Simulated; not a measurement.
PBE against CCSD(T) for hydrogen cyanide. Each level is taken at its own relaxed geometries (where no basis is named, def2-TZVP; correlated levels with the program's default frozen cores; DFT functionals carry a dispersion term only where D3 is named).

The structure compared is the lowest at CCSD(T) among those that both levels reach and that pass the checks made (modes over 15 cm⁻¹, clear bonding, no singlet with degenerate open orbitals and, where defined, T1 under 0.022 for singlets or 0.03 for open shells and <S²> within 0.1 of the pure value). Its geometry at CCSD(T):

```xyz
3

C     -0.0298    -0.0006     0.0001
N      1.1293     0.0196     0.0031
H     -1.0995    -0.0191    -0.0032
```
Charge 0, spin multiplicity 1.

| quantity | HF/STO-3G | PBE | r2SCAN | r2SCANh | PBE0 | CAM-B3LYP | MP2/6-31G* | CCSD(T) |
|---|---|---|---|---|---|---|---|---|
| mean C–H bond of the singlet (Å) | 1.070 | ? | 1.068 | 1.067 | 1.069 | 1.067 | 1.069 | 1.070 |
| mean N–C bond of the singlet (Å) | 1.153 | ? | 1.149 | 1.146 | 1.146 | 1.141 | 1.177 | 1.159 |
| highest mode of the singlet (cm⁻¹) | 3917 | ? | 3441 | 3467 | 3457 | 3462 | 3511 | 3430 |
| harmonic zero-point energy of the singlet (kcal/mol) | 11.95 | ? | 10.22 | 10.33 | 10.34 | 10.40 | 9.99 | 10.01 |

Question: Estimate the withheld PBE values from the levels shown.

Answer: 
- mean C–H bond of the singlet (Å), PBE: 1.076
- mean N–C bond of the singlet (Å), PBE: 1.158
- highest mode of the singlet (cm⁻¹), PBE: 3364
- harmonic zero-point energy of the singlet (kcal/mol), PBE: 9.94

PBE − CCSD(T): mean C–H bond of the singlet (Å) +0.006; mean N–C bond of the singlet (Å) -0.001; highest mode of the singlet (cm⁻¹) -67; harmonic zero-point energy of the singlet (kcal/mol) -0.07.

Singlets are restricted at MP2/6-31G*, CCSD(T). Singlets are unrestricted at HF/STO-3G, PBE, r2SCAN, r2SCANh, PBE0, CAM-B3LYP. CCSD(T) started from a stationary point reached with r2SCANh/def2-TZVP. Only some starts were tried; other isomers or loose complexes may lie lower. Multiplicity 3 is left out (<S²> = 2.124 for the reference determinant at CCSD(T)). Multiplicity 5 is left out (unconverged or unlike at the two levels, or too high above the lowest end found). Modes are matched by rank, not by symmetry. 

CCSD(T) is a level with limits of its own, so these are differences from it and not errors. Differences are taken before rounding.
Bonds are judged by distance (1.2 times the sum of covalent radii, 1.32 for bridging hydrogen, 1.5 where pieces are held stiffly; atoms across a flat four-ring of two O, N, S or halogen bridges, and doubly bridged s-block atoms, are not joined).
